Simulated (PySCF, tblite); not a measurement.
# C2H5N: diradical character, part 3 of 4

tblite 0.8.0 and PySCF 2.14.0. Atoms count from 0.

## (11) Diradical character: BP86/3-21G, geometry of multiplicity 3

What the job is given:

```
{"job": {"kind": "bs", "xc": "BP86", "basis": "3-21G", "rks": true, "grid": 1, "x2c": false}, "charge": 0, "high_spin_multiplicity": 3}
C     -0.126797     0.716725    -0.170818
C      1.084531    -0.108673     0.033703
N     -1.434971     0.364199    -0.107893
H      1.134747    -0.952401    -0.684874
H      2.001199     0.486241    -0.090344
H      1.111881    -0.554621     1.049113
H     -1.868016    -0.150906    -0.871415
H     -1.884458     0.218261     0.793498
```

Level: BP86/3-21G high-spin, broken-symmetry and restricted single points, gas phase.

Output:

```text
high-spin state, multiplicity 3
final grid: 27840 points
cycle   1  E = -133.0651044474  dE =  1.111e-01  |g| = 2.329e-01  |ddm| = 1.982e+00
cycle   2  E = -133.0539694947  dE =  1.113e-02  |g| = 2.875e-01  |ddm| = 6.152e-01
cycle   3  E = -133.0980593145  dE = -4.409e-02  |g| = 1.678e-02  |ddm| = 3.643e-01
cycle   4  E = -133.0981885093  dE = -1.292e-04  |g| = 1.205e-02  |ddm| = 3.658e-02
cycle   5  E = -133.0982440565  dE = -5.555e-05  |g| = 4.505e-03  |ddm| = 1.764e-02
cycle   6  E = -133.0982537383  dE = -9.682e-06  |g| = 2.220e-03  |ddm| = 8.918e-03
cycle   7  E = -133.0982561398  dE = -2.402e-06  |g| = 4.771e-04  |ddm| = 3.083e-03
cycle   8  E = -133.0982563391  dE = -1.993e-07  |g| = 5.958e-05  |ddm| = 9.526e-04
cycle   9  E = -133.0982562904  dE =  4.875e-08  |g| = 1.195e-05  |ddm| = 1.329e-04
cycle  10  E = -133.0982562905  dE = -1.431e-10  |g| = 3.222e-06  |ddm| = 3.175e-05
converged SCF energy = -133.0982562905

broken-symmetry state, M_S = 0, start: spins of the second site flipped
final grid: 27840 points
cycle   1  E = -133.0812777502  dE = -1.620e-03  |g| = 2.745e-02  |ddm| = 1.835e-01
cycle   2  E = -133.0801654650  dE =  1.112e-03  |g| = 5.598e-02  |ddm| = 1.023e-01
cycle   3  E = -133.0817005593  dE = -1.535e-03  |g| = 3.329e-03  |ddm| = 5.877e-02
cycle   4  E = -133.0817042947  dE = -3.735e-06  |g| = 2.451e-03  |ddm| = 7.648e-03
cycle   5  E = -133.0817076893  dE = -3.395e-06  |g| = 6.183e-04  |ddm| = 3.675e-03
cycle   6  E = -133.0817079661  dE = -2.768e-07  |g| = 7.239e-05  |ddm| = 1.475e-03
cycle   7  E = -133.0817079618  dE =  4.222e-09  |g| = 3.439e-05  |ddm| = 4.051e-04
converged SCF energy = -133.0817079618

<S^2> high spin = 2.0035, broken symmetry = 1.0026
E(HS) - E(BS) = -3631.94 cm-1
J_noodleman = 3631.94 cm-1
J_unprojected = 1815.97 cm-1
J_yamaguchi = 3628.77 cm-1

restricted closed-shell singlet
final grid: 27840 points
cycle   1  E = -132.9703144997  dE =  5.562e-02  |g| = 4.826e-01  |ddm| = 3.015e+00
cycle   2  E = -132.4617851065  dE =  5.085e-01  |g| = 1.513e+00  |ddm| = 3.045e+00
cycle   3  E = -133.0177216179  dE = -5.559e-01  |g| = 2.494e-01  |ddm| = 1.147e+00
cycle   4  E = -133.0155761310  dE =  2.145e-03  |g| = 1.833e-01  |ddm| = 3.113e+00
cycle   5  E = -133.0213021463  dE = -5.726e-03  |g| = 2.510e-01  |ddm| = 3.067e+00
cycle   6  E = -133.0256109202  dE = -4.309e-03  |g| = 2.403e-01  |ddm| = 7.805e-01
cycle   7  E = -133.0156154446  dE =  9.995e-03  |g| = 1.978e-01  |ddm| = 2.929e+00
cycle   8  E = -133.0307330288  dE = -1.512e-02  |g| = 1.771e-01  |ddm| = 3.081e+00
cycle   9  E = -133.0313877293  dE = -6.547e-04  |g| = 1.651e-01  |ddm| = 1.307e+00
cycle  10  E = -133.0000922433  dE =  3.130e-02  |g| = 3.062e-01  |ddm| = 3.058e+00
cycle  11  E = -132.9993814838  dE =  7.108e-04  |g| = 3.103e-01  |ddm| = 4.564e-02
cycle  12  E = -133.0090298369  dE = -9.648e-03  |g| = 2.436e-01  |ddm| = 2.011e-01
cycle  13  E = -133.0259033439  dE = -1.687e-02  |g| = 1.286e-01  |ddm| = 1.889e+00
cycle  14  E = -133.0187892086  dE =  7.114e-03  |g| = 1.780e-01  |ddm| = 2.991e+00
cycle  15  E = -133.0237688957  dE = -4.980e-03  |g| = 2.366e-01  |ddm| = 2.581e+00
cycle  16  E = -133.0168464481  dE =  6.922e-03  |g| = 2.891e-01  |ddm| = 9.689e-02
cycle  17  E = -133.0068555943  dE =  9.991e-03  |g| = 2.638e-01  |ddm| = 3.065e+00
cycle  18  E = -133.0226522164  dE = -1.580e-02  |g| = 2.563e-01  |ddm| = 3.039e+00
cycle  19  E = -133.0284654948  dE = -5.813e-03  |g| = 2.105e-01  |ddm| = 4.737e-01
cycle  20  E = -133.0118330368  dE =  1.663e-02  |g| = 2.264e-01  |ddm| = 3.043e+00
cycle  21  E = -133.0296873745  dE = -1.785e-02  |g| = 1.587e-01  |ddm| = 2.965e+00
cycle  22  E = -133.0047503790  dE =  2.494e-02  |g| = 2.808e-01  |ddm| = 2.994e+00
cycle  23  E = -133.0097400416  dE = -4.990e-03  |g| = 2.436e-01  |ddm| = 1.301e-01
cycle  24  E = -133.0279224932  dE = -1.818e-02  |g| = 1.981e-01  |ddm| = 3.071e+00
cycle  25  E = -133.0096304064  dE =  1.829e-02  |g| = 3.394e-01  |ddm| = 1.979e-01
cycle  26  E = -133.0146086173  dE = -4.978e-03  |g| = 2.037e-01  |ddm| = 3.072e+00
cycle  27  E = -133.0188045197  dE = -4.196e-03  |g| = 2.782e-01  |ddm| = 3.079e+00
cycle  28  E = -133.0200010966  dE = -1.197e-03  |g| = 2.682e-01  |ddm| = 3.505e-02
cycle  29  E = -133.0279885678  dE = -7.987e-03  |g| = 1.548e-01  |ddm| = 1.849e+00
cycle  30  E = -133.0072446734  dE =  2.074e-02  |g| = 2.661e-01  |ddm| = 2.705e+00
cycle  31  E = -133.0216178513  dE = -1.437e-02  |g| = 1.515e-01  |ddm| = 1.650e+00
cycle  32  E = -133.0027689704  dE =  1.885e-02  |g| = 2.984e-01  |ddm| = 1.586e+00
cycle  33  E = -133.0018924464  dE =  8.765e-04  |g| = 3.039e-01  |ddm| = 1.473e-02
cycle  34  E = -133.0125715750  dE = -1.068e-02  |g| = 3.321e-01  |ddm| = 3.048e+00
cycle  35  E = -133.0094833688  dE =  3.088e-03  |g| = 3.497e-01  |ddm| = 6.495e-02
SCF not converged, last energy = -133.0094833688
restart with level shift 0.3
final grid: 27840 points
cycle   1  E = -133.0356285603  dE = -9.696e-03  |g| = 1.252e-01  |ddm| = 2.865e-01
cycle   2  E = -133.0348268692  dE =  8.017e-04  |g| = 1.558e-01  |ddm| = 1.681e-01
cycle   3  E = -133.0390791480  dE = -4.252e-03  |g| = 5.443e-02  |ddm| = 8.302e-02
cycle   4  E = -133.0398041625  dE = -7.250e-04  |g| = 1.129e-02  |ddm| = 5.119e-02
cycle   5  E = -133.0398517057  dE = -4.754e-05  |g| = 3.334e-03  |ddm| = 1.727e-02
cycle   6  E = -133.0398591775  dE = -7.472e-06  |g| = 1.223e-03  |ddm| = 9.325e-03
cycle   7  E = -133.0398606666  dE = -1.489e-06  |g| = 7.805e-04  |ddm| = 4.773e-03
cycle   8  E = -133.0398611217  dE = -4.551e-07  |g| = 4.867e-04  |ddm| = 2.473e-03
cycle   9  E = -133.0398613144  dE = -1.927e-07  |g| = 3.240e-04  |ddm| = 1.390e-03
cycle  10  E = -133.0398614165  dE = -1.020e-07  |g| = 2.207e-04  |ddm| = 9.080e-04
...
cycle  60  E = -133.0375375075  dE =  5.173e-04  |g| = 5.103e-02  |ddm| = 9.216e-02
cycle  61  E = -133.0369136288  dE =  6.239e-04  |g| = 5.843e-02  |ddm| = 1.010e-01
cycle  62  E = -133.0361651104  dE =  7.485e-04  |g| = 6.684e-02  |ddm| = 1.099e-01
cycle  63  E = -133.0351777982  dE =  9.873e-04  |g| = 7.763e-02  |ddm| = 1.253e-01
cycle  64  E = -133.0343069612  dE =  8.708e-04  |g| = 8.506e-02  |ddm| = 1.236e-01
cycle  65  E = -133.0331742542  dE =  1.133e-03  |g| = 9.575e-02  |ddm| = 1.355e-01
cycle  66  E = -133.0318883212  dE =  1.286e-03  |g| = 1.081e-01  |ddm| = 1.429e-01
cycle  67  E = -133.0295151440  dE =  2.373e-03  |g| = 1.312e-01  |ddm| = 1.849e-01
cycle  68  E = -133.0281367366  dE =  1.378e-03  |g| = 1.412e-01  |ddm| = 1.650e-01
cycle  69  E = -133.0279167893  dE =  2.199e-04  |g| = 1.389e-01  |ddm| = 1.459e-01
cycle  70  E = -133.0264852496  dE =  1.432e-03  |g| = 1.512e-01  |ddm| = 1.579e-01
SCF not converged, last energy = -133.0264852496
```

Run time: 6.2 s. Hardware: 1 thread of Arm Neoverse V2, shared host; peak memory 0.44 GiB.

The closed-shell SCF did not converge, so its energy is left aside; the high-spin and broken-symmetry states did.

J and the spin gap of this run are not to be taken as properties: the basis is very small.

## (12) Diradical character: CASSCF and SC-NEVPT2/def2-TZVP (2,2), geometry of multiplicity 1

What the job is given:

```
{"job": {"kind": "cas", "basis": "def2-TZVP", "active": "magnetic"}, "charge": 0, "high_spin_multiplicity": 3}
C     -0.191508     0.602752     0.589613
C      0.994190    -0.128054     0.063208
N     -1.288554     0.245519    -0.017410
H      0.796014    -0.864504    -0.750064
H      1.732045     0.608070    -0.296782
H      1.494039    -0.646303     0.898155
H     -1.337114    -0.459469    -0.770976
H     -2.180997     0.660814     0.235226
```

Method: CASSCF and SC-NEVPT2/def2-TZVP spin states, gas phase.

Output:

```text
start orbitals: natural orbitals of the high-spin HF determinant (converged)
active space: 2 electrons in 2 orbitals, 11 closed; orbitals optimised for multiplicities 3 1
macro   0  E = -133.0375393315  dE =  0.000e+00  |g| = 2.381e-01
macro   1  E = -133.0429309545  dE = -5.392e-03  |g| = 7.816e-02
macro   2  E = -133.0435865737  dE = -6.556e-04  |g| = 3.312e-02
macro   3  E = -133.0436542668  dE = -6.769e-05  |g| = 7.557e-03
macro   4  E = -133.0436613711  dE = -7.104e-06  |g| = 3.008e-03
macro   5  E = -133.0436623452  dE = -9.741e-07  |g| = 9.546e-04
macro   6  E = -133.0436624677  dE = -1.225e-07  |g| = 2.701e-04
macro   7  E = -133.0436624774  dE = -9.629e-09  |g| = 7.435e-05
CASSCF converged, mean energy = -133.0436624774
2S+1 = 3  root 0  E(CAS) = -133.00519972  E(NEVPT2) = -133.50276746  occupations 1.000 1.000
2S+1 = 1  root 0  E(CAS) = -133.08212523  E(NEVPT2) = -133.59460951  occupations 1.960 0.040
2S+1 = 1  root 1  E(CAS) = -132.89945986  E(NEVPT2) = -133.44210512  occupations 1.001 0.999
2S+1 = 1  root 2  E(CAS) = -132.70427413  E(NEVPT2) = -133.25426276  occupations 1.960 0.040
D(spin-spin) = 0.6119 cm-1, E/D = 0.233
D(spin-orbit) = -0.0042 cm-1, D(total) = 0.6077 cm-1, E/D = 0.235
```

Run time: 3.2 s. Hardware: 1 thread of Arm Neoverse V2, shared host; peak memory 0.44 GiB.

Key values:

```
                   quantity           value
low less high spin (NEVPT2)  -57.6 kcal/mol
         diradical index y0            0.04
               zero-field D      0.608 cm⁻¹
```

## (13) Diradical character: CASSCF and SC-NEVPT2/def2-TZVP (2,2), geometry of multiplicity 1

Settings changed since step 12:

```diff
@@ -1,2 +1,2 @@
-{"job": {"kind": "cas", "basis": "def2-TZVP", "active": "magnetic"}, "charge": 0, "high_spin_multiplicity": 3}
+{"job": {"kind": "cas", "basis": "def2-TZVP", "active": "natural", "max": 8, "thr": 0.006, "orbitals": "high"}, "charge": 0, "high_spin_multiplicity": 3}
 C     -0.191508     0.602752     0.589613
```

Level: CASSCF and SC-NEVPT2/def2-TZVP spin states, gas phase.

Output:

```text
start orbitals: natural orbitals of the high-spin HF determinant (converged)
active space: 2 electrons in 2 orbitals, 11 closed; orbitals optimised for multiplicities 3
macro   0  E = -133.0096645058  dE =  0.000e+00  |g| = 2.181e-02
macro   1  E = -133.0097920035  dE = -1.275e-04  |g| = 9.613e-03
macro   2  E = -133.0098188171  dE = -2.681e-05  |g| = 3.613e-03
macro   3  E = -133.0098213994  dE = -2.582e-06  |g| = 1.550e-03
macro   4  E = -133.0098219438  dE = -5.444e-07  |g| = 4.443e-04
macro   5  E = -133.0098219796  dE = -3.584e-08  |g| = 2.253e-04
CASSCF converged, mean energy = -133.0098219796
2S+1 = 3  root 0  E(CAS) = -133.00982198  E(NEVPT2) = -133.50183601  occupations 1.000 1.000
2S+1 = 1  root 0  E(CAS) = -133.06460615  E(NEVPT2) = -133.58877403  occupations 1.956 0.044
2S+1 = 1  root 1  E(CAS) = -132.90663176  E(NEVPT2) = -133.43957684  occupations 1.001 0.999
2S+1 = 1  root 2  E(CAS) = -132.71099380  E(NEVPT2) = -133.25409041  occupations 1.956 0.044
D(spin-spin) = 0.6687 cm-1, E/D = 0.209
D(spin-orbit) = -0.0049 cm-1, D(total) = 0.6638 cm-1, E/D = 0.210
```

It took 1.7 s on 1 thread of Arm Neoverse V2, shared host; peak memory 0.44 GiB.

J and the spin gap of this run are not to be taken as properties: the orbitals were optimised for multiplicity 3 alone, so the other state lies too high.

## (14) Diradical character: HF/def2-TZVP, geometry of multiplicity 1

Settings changed since step 13:

```diff
@@ -1,2 +1,2 @@
-{"job": {"kind": "cas", "basis": "def2-TZVP", "active": "natural", "max": 8, "thr": 0.006, "orbitals": "high"}, "charge": 0, "high_spin_multiplicity": 3}
+{"job": {"kind": "bs", "xc": "HF", "basis": "def2-TZVP", "rks": true, "grid": 1}, "charge": 0, "high_spin_multiplicity": 3}
 C     -0.191508     0.602752     0.589613
```

Level: HF/def2-TZVP high-spin, broken-symmetry and restricted single points, gas phase.

Output:

```text
high-spin state, multiplicity 3
final grid: 60272 points
cycle   1  E = -132.9406225715  dE =  4.648e-01  |g| = 2.486e-01  |ddm| = 1.690e+00
cycle   2  E = -132.9999573107  dE = -5.933e-02  |g| = 9.632e-02  |ddm| = 4.148e-01
cycle   3  E = -133.0118602284  dE = -1.190e-02  |g| = 4.234e-02  |ddm| = 1.875e-01
cycle   4  E = -133.0144177427  dE = -2.558e-03  |g| = 2.088e-02  |ddm| = 9.028e-02
cycle   5  E = -133.0152524308  dE = -8.347e-04  |g| = 9.026e-03  |ddm| = 5.341e-02
cycle   6  E = -133.0154333550  dE = -1.809e-04  |g| = 3.735e-03  |ddm| = 2.497e-02
cycle   7  E = -133.0154563126  dE = -2.296e-05  |g| = 1.501e-03  |ddm| = 7.789e-03
cycle   8  E = -133.0154601765  dE = -3.864e-06  |g| = 5.416e-04  |ddm| = 3.188e-03
cycle   9  E = -133.0154607380  dE = -5.615e-07  |g| = 2.195e-04  |ddm| = 1.342e-03
cycle  10  E = -133.0154608342  dE = -9.628e-08  |g| = 9.771e-05  |ddm| = 4.882e-04
cycle  11  E = -133.0154608549  dE = -2.071e-08  |g| = 3.801e-05  |ddm| = 2.223e-04
cycle  12  E = -133.0154608581  dE = -3.154e-09  |g| = 1.219e-05  |ddm| = 9.771e-05
converged SCF energy = -133.0154608581

broken-symmetry state, M_S = 0, start: spins of the second site flipped
final grid: 27840 points
cycle   1  E = -133.0296993722  dE = -5.549e-02  |g| = 9.294e-02  |ddm| = 3.506e-01
cycle   2  E = -133.0501027415  dE = -2.040e-02  |g| = 6.095e-02  |ddm| = 1.813e-01
cycle   3  E = -133.0648250205  dE = -1.472e-02  |g| = 4.024e-02  |ddm| = 1.889e-01
cycle   4  E = -133.0706067814  dE = -5.782e-03  |g| = 2.646e-02  |ddm| = 1.148e-01
cycle   5  E = -133.0753266777  dE = -4.720e-03  |g| = 1.293e-02  |ddm| = 1.612e-01
cycle   6  E = -133.0767929788  dE = -1.466e-03  |g| = 8.147e-03  |ddm| = 1.010e-01
cycle   7  E = -133.0774637213  dE = -6.707e-04  |g| = 4.767e-03  |ddm| = 8.329e-02
cycle   8  E = -133.0777621739  dE = -2.985e-04  |g| = 2.347e-03  |ddm| = 7.283e-02
cycle   9  E = -133.0778459965  dE = -8.382e-05  |g| = 1.016e-03  |ddm| = 4.690e-02
cycle  10  E = -133.0778596282  dE = -1.363e-05  |g| = 4.196e-04  |ddm| = 2.121e-02
cycle  11  E = -133.0778610283  dE = -1.400e-06  |g| = 1.073e-04  |ddm| = 8.818e-03
cycle  12  E = -133.0778610183  dE =  1.003e-08  |g| = 3.797e-05  |ddm| = 1.295e-03
cycle  13  E = -133.0778610378  dE = -1.956e-08  |g| = 2.337e-05  |ddm| = 5.565e-04
cycle  14  E = -133.0778610466  dE = -8.811e-09  |g| = 1.006e-05  |ddm| = 5.065e-04
converged SCF energy = -133.0778610466

<S^2> high spin = 2.0150, broken symmetry = 0.0000
E(HS) - E(BS) = 13695.26 cm-1
J_noodleman = -13695.26 cm-1
J_unprojected = -6847.63 cm-1
J_yamaguchi = -6796.68 cm-1

restricted closed-shell singlet
final grid: 27840 points
cycle   1  E = -133.0755623006  dE = -1.752e-02  |g| = 7.773e-02  |ddm| = 4.225e-01
cycle   2  E = -133.0772985444  dE = -1.736e-03  |g| = 4.391e-02  |ddm| = 9.278e-02
cycle   3  E = -133.0777462534  dE = -4.477e-04  |g| = 1.056e-02  |ddm| = 4.109e-02
cycle   4  E = -133.0778502384  dE = -1.040e-04  |g| = 4.011e-03  |ddm| = 3.225e-02
cycle   5  E = -133.0778599986  dE = -9.760e-06  |g| = 1.163e-03  |ddm| = 8.402e-03
cycle   6  E = -133.0778609707  dE = -9.722e-07  |g| = 3.248e-04  |ddm| = 2.775e-03
cycle   7  E = -133.0778610423  dE = -7.154e-08  |g| = 8.825e-05  |ddm| = 7.204e-04
cycle   8  E = -133.0778610479  dE = -5.621e-09  |g| = 1.499e-05  |ddm| = 2.841e-04
converged SCF energy = -133.0778610479
```

It took 1.9 s on 1 thread of Arm Neoverse V2, shared host; peak memory 0.44 GiB.

The broken-symmetry state collapsed to a closed shell, so its J has no meaning.

Key values:

```
                   quantity           value
closed shell less high spin  -39.2 kcal/mol
```

## (15) Diradical character: BP86/def2-TZVP, geometry of multiplicity 1

Settings changed since step 14:

```diff
@@ -1,2 +1,2 @@
-{"job": {"kind": "bs", "xc": "HF", "basis": "def2-TZVP", "rks": true, "grid": 1}, "charge": 0, "high_spin_multiplicity": 3}
+{"job": {"kind": "bs", "xc": "BP86", "basis": "def2-TZVP", "rks": true, "grid": 1}, "charge": 0, "high_spin_multiplicity": 3}
 C     -0.191508     0.602752     0.589613
```

Level: BP86/def2-TZVP high-spin, broken-symmetry and restricted single points, gas phase.

Output:

```text
high-spin state, multiplicity 3
final grid: 27840 points
cycle   1  E = -133.8560257599  dE = -2.549e-02  |g| = 7.189e-02  |ddm| = 2.928e-01
cycle   2  E = -133.8529033190  dE =  3.122e-03  |g| = 1.043e-01  |ddm| = 1.788e-01
cycle   3  E = -133.8586476607  dE = -5.744e-03  |g| = 8.166e-03  |ddm| = 1.036e-01
cycle   4  E = -133.8586659805  dE = -1.832e-05  |g| = 5.978e-03  |ddm| = 8.511e-03
cycle   5  E = -133.8586809867  dE = -1.501e-05  |g| = 1.462e-03  |ddm| = 5.605e-03
cycle   6  E = -133.8586818706  dE = -8.839e-07  |g| = 3.461e-04  |ddm| = 1.689e-03
cycle   7  E = -133.8586819363  dE = -6.577e-08  |g| = 1.294e-04  |ddm| = 4.736e-04
cycle   8  E = -133.8586819438  dE = -7.448e-09  |g| = 5.408e-05  |ddm| = 1.453e-04
converged SCF energy = -133.8586819438

broken-symmetry state, M_S = 0, start: spins of the second site flipped
final grid: 27840 points
cycle   1  E = -133.9347097010  dE = -9.475e-02  |g| = 1.609e-01  |ddm| = 9.614e-01
cycle   2  E = -133.9106891224  dE =  2.402e-02  |g| = 2.946e-01  |ddm| = 7.158e-01
cycle   3  E = -133.9499064376  dE = -3.922e-02  |g| = 4.812e-02  |ddm| = 3.767e-01
cycle   4  E = -133.9514759871  dE = -1.570e-03  |g| = 1.641e-02  |ddm| = 7.179e-02
cycle   5  E = -133.9518526165  dE = -3.766e-04  |g| = 1.095e-02  |ddm| = 4.575e-02
cycle   6  E = -133.9520403617  dE = -1.877e-04  |g| = 4.062e-03  |ddm| = 4.068e-02
cycle   7  E = -133.9520760215  dE = -3.566e-05  |g| = 1.282e-03  |ddm| = 2.055e-02
cycle   8  E = -133.9520786795  dE = -2.658e-06  |g| = 3.099e-04  |ddm| = 6.741e-03
cycle   9  E = -133.9520787356  dE = -5.616e-08  |g| = 6.584e-05  |ddm| = 9.095e-04
cycle  10  E = -133.9520787399  dE = -4.236e-09  |g| = 1.503e-05  |ddm| = 2.164e-04
converged SCF energy = -133.9520787399

<S^2> high spin = 2.0043, broken symmetry = 0.0000
E(HS) - E(BS) = 20498.23 cm-1
J_noodleman = -20498.23 cm-1
J_unprojected = -10249.11 cm-1
J_yamaguchi = -10227.10 cm-1

restricted closed-shell singlet
final grid: 27840 points
cycle   1  E = -133.9190266592  dE =  1.516e-02  |g| = 3.650e-01  |ddm| = 1.540e+00
cycle   2  E = -133.7230956274  dE =  1.959e-01  |g| = 9.889e-01  |ddm| = 1.597e+00
cycle   3  E = -133.9512472897  dE = -2.282e-01  |g| = 5.415e-02  |ddm| = 7.177e-01
cycle   4  E = -133.9518475276  dE = -6.002e-04  |g| = 3.129e-02  |ddm| = 1.891e-01
cycle   5  E = -133.9520612103  dE = -2.137e-04  |g| = 8.557e-03  |ddm| = 5.051e-02
cycle   6  E = -133.9520783226  dE = -1.711e-05  |g| = 1.215e-03  |ddm| = 8.224e-03
cycle   7  E = -133.9520787189  dE = -3.962e-07  |g| = 2.724e-04  |ddm| = 1.953e-03
cycle   8  E = -133.9520787369  dE = -1.797e-08  |g| = 1.126e-04  |ddm| = 4.498e-04
cycle   9  E = -133.9520787398  dE = -2.957e-09  |g| = 2.374e-05  |ddm| = 1.604e-04
converged SCF energy = -133.9520787398
```

Wall time 8.6 s (1 thread of Arm Neoverse V2, shared host); peak memory 0.44 GiB.

The broken-symmetry state collapsed to a closed shell, so its J has no meaning.

From this job:

```
                   quantity           value
closed shell less high spin  -58.6 kcal/mol
```

## (16) Diradical character: TPSS/def2-TZVP, geometry of multiplicity 1

Settings changed since step 15:

```diff
@@ -1,2 +1,2 @@
-{"job": {"kind": "bs", "xc": "BP86", "basis": "def2-TZVP", "rks": true, "grid": 1}, "charge": 0, "high_spin_multiplicity": 3}
+{"job": {"kind": "bs", "xc": "TPSS", "basis": "def2-TZVP", "rks": true, "grid": 2}, "charge": 0, "high_spin_multiplicity": 3}
 C     -0.191508     0.602752     0.589613
```

With the program's defaults for keys left out, this is: TPSS/def2-TZVP high-spin, broken-symmetry and restricted single points, gas phase.

Output:

```text
high-spin state, multiplicity 3
final grid: 60272 points
cycle   1  E = -133.8811735638  dE = -1.837e-02  |g| = 5.836e-02  |ddm| = 2.528e-01
cycle   2  E = -133.8797913205  dE =  1.382e-03  |g| = 7.574e-02  |ddm| = 1.528e-01
cycle   3  E = -133.8829291951  dE = -3.138e-03  |g| = 7.026e-03  |ddm| = 8.655e-02
cycle   4  E = -133.8829477106  dE = -1.852e-05  |g| = 4.352e-03  |ddm| = 7.861e-03
cycle   5  E = -133.8829552766  dE = -7.566e-06  |g| = 1.561e-03  |ddm| = 4.398e-03
cycle   6  E = -133.8829564405  dE = -1.164e-06  |g| = 3.032e-04  |ddm| = 1.696e-03
cycle   7  E = -133.8829565018  dE = -6.138e-08  |g| = 8.611e-05  |ddm| = 4.311e-04
cycle   8  E = -133.8829565061  dE = -4.299e-09  |g| = 4.117e-05  |ddm| = 1.328e-04
converged SCF energy = -133.8829565061

broken-symmetry state, M_S = 0, start: spins of the second site flipped
final grid: 60272 points
cycle   1  E = -133.9554178257  dE = -9.381e-02  |g| = 1.535e-01  |ddm| = 9.213e-01
cycle   2  E = -133.9383136957  dE =  1.710e-02  |g| = 2.630e-01  |ddm| = 6.008e-01
cycle   3  E = -133.9699406279  dE = -3.163e-02  |g| = 4.413e-02  |ddm| = 3.188e-01
cycle   4  E = -133.9716311400  dE = -1.691e-03  |g| = 1.749e-02  |ddm| = 7.478e-02
cycle   5  E = -133.9722439720  dE = -6.128e-04  |g| = 1.171e-02  |ddm| = 5.772e-02
cycle   6  E = -133.9725767193  dE = -3.327e-04  |g| = 4.680e-03  |ddm| = 5.729e-02
cycle   7  E = -133.9726482718  dE = -7.155e-05  |g| = 1.707e-03  |ddm| = 3.137e-02
cycle   8  E = -133.9726537226  dE = -5.451e-06  |g| = 4.290e-04  |ddm| = 1.051e-02
cycle   9  E = -133.9726538090  dE = -8.640e-08  |g| = 1.665e-04  |ddm| = 1.555e-03
cycle  10  E = -133.9726538284  dE = -1.937e-08  |g| = 7.865e-05  |ddm| = 5.179e-04
cycle  11  E = -133.9726538318  dE = -3.430e-09  |g| = 9.598e-06  |ddm| = 1.055e-04
converged SCF energy = -133.9726538318

<S^2> high spin = 2.0057, broken symmetry = 0.0000
E(HS) - E(BS) = 19686.29 cm-1
J_noodleman = -19686.29 cm-1
J_unprojected = -9843.14 cm-1
J_yamaguchi = -9815.24 cm-1

restricted closed-shell singlet
final grid: 60272 points
cycle   1  E = -133.9467826144  dE =  8.717e-03  |g| = 3.213e-01  |ddm| = 1.492e+00
cycle   2  E = -133.8184449839  dE =  1.283e-01  |g| = 8.088e-01  |ddm| = 1.476e+00
cycle   3  E = -133.9720852040  dE = -1.536e-01  |g| = 4.549e-02  |ddm| = 6.273e-01
cycle   4  E = -133.9725384451  dE = -4.532e-04  |g| = 2.207e-02  |ddm| = 1.547e-01
cycle   5  E = -133.9726452820  dE = -1.068e-04  |g| = 5.939e-03  |ddm| = 3.463e-02
cycle   6  E = -133.9726536370  dE = -8.355e-06  |g| = 8.308e-04  |ddm| = 6.572e-03
cycle   7  E = -133.9726538177  dE = -1.807e-07  |g| = 2.280e-04  |ddm| = 1.612e-03
cycle   8  E = -133.9726538304  dE = -1.264e-08  |g| = 7.851e-05  |ddm| = 4.243e-04
cycle   9  E = -133.9726538319  dE = -1.552e-09  |g| = 1.299e-05  |ddm| = 1.130e-04
converged SCF energy = -133.9726538319
```

Wall time 26 s (1 thread of Arm Neoverse V2, shared host); peak memory 0.44 GiB.

The broken-symmetry state collapsed to a closed shell, so its J has no meaning.

Key values:

```
                   quantity           value
closed shell less high spin  -56.3 kcal/mol
```

(Continued in part 4 of 4.)
